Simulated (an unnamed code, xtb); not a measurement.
Relative energy of two isomers of C4HF

Structure X is `[C]=C=C=CF`, a singlet and structure Y is `C#CC#CF`, a singlet. Both are isolated molecules in the gas phase, relaxed with PBE0-D3(BJ)/def2-SVP.

X (Å):

```xyz
6

C     1.0104    0.0707   -0.5614
C    -1.5578   -0.0135   -0.1112
C    -2.8315   -0.0286    0.1333
C    -0.2901    0.0031   -0.3550
F     1.6554   -0.7352   -1.3848
H     1.6297    0.8144   -0.0484
```

Y (Å):

```
atom   x (Å)   y (Å)    z (Å)
   C  0.0000  0.0000  -1.9323
   C  0.0000  0.0000   0.6559
   C  0.0000  0.0000   1.8660
   C  0.0000  0.0000  -0.7167
   F  0.0000  0.0000   3.1337
   H  0.0000  0.0000  -3.0066
```

Runs give these differences E(Y) − E(X): GFN2-xTB −57.9 kcal/mol; HF/STO-3G −55.5 kcal/mol (at GFN2-xTB geometries); r2SCAN-D4/def2-SVP −40.7 kcal/mol (at GFN2-xTB geometries).

Q: Estimate E(Y) − E(X) at the level CCSD(T)/def2-TZVP.

A: Calculated at CCSD(T)/def2-TZVP: E(Y) − E(X) = −40.4 kcal/mol, so structure Y lies lower.

Level by level:

```
               level              geometry  E(Y) − E(X) (kcal/mol)  departure from the last row (kcal/mol)  job, with rough time for the two
            GFN2-xTB              GFN2-xTB                     −57.9                                   −17.6                      optimisation
           HF/STO-3G              GFN2-xTB                     −55.5                                   −15.1              single point, 0.31 s
  r2SCAN-D4/def2-SVP              GFN2-xTB                     −40.7                                    −0.3               single point, 1.5 s
PBE0-D3(BJ)/def2-SVP  PBE0-D3(BJ)/def2-SVP                     −43.1                                    −2.7                optimisation, 15 s
        HF/def2-TZVP  PBE0-D3(BJ)/def2-SVP                     −35.9                                    +4.5           part of the CCSD(T) run
       MP2/def2-TZVP  PBE0-D3(BJ)/def2-SVP                     −51.9                                   −11.5           part of the CCSD(T) run
   CCSD(T)/def2-TZVP  PBE0-D3(BJ)/def2-SVP                     −40.4                                                        single point, 41 s
```

As drawn, Y has 2 C≡C, 1 C–C in place of 3 C=C.

The levels shown agree on the order. The largest departure from CCSD(T)/def2-TZVP is that of GFN2-xTB, 17.6 kcal/mol.

With harmonic frequencies from PBE0-D3(BJ)/def2-SVP (ideal gas, rigid rotor, one conformer each, 298.15 K, 1 atm): on the last row, ΔE + ΔZPE = −39.6, ΔH = −39.6, ΔG = −38.0 kcal/mol.

The correlated steps freeze 5 core orbitals. Programs: unnamed code, xtb 6.7.1; the last row on 2 threads of Intel(R) Xeon(R) Processor @ 2.70GHz on a shared host.
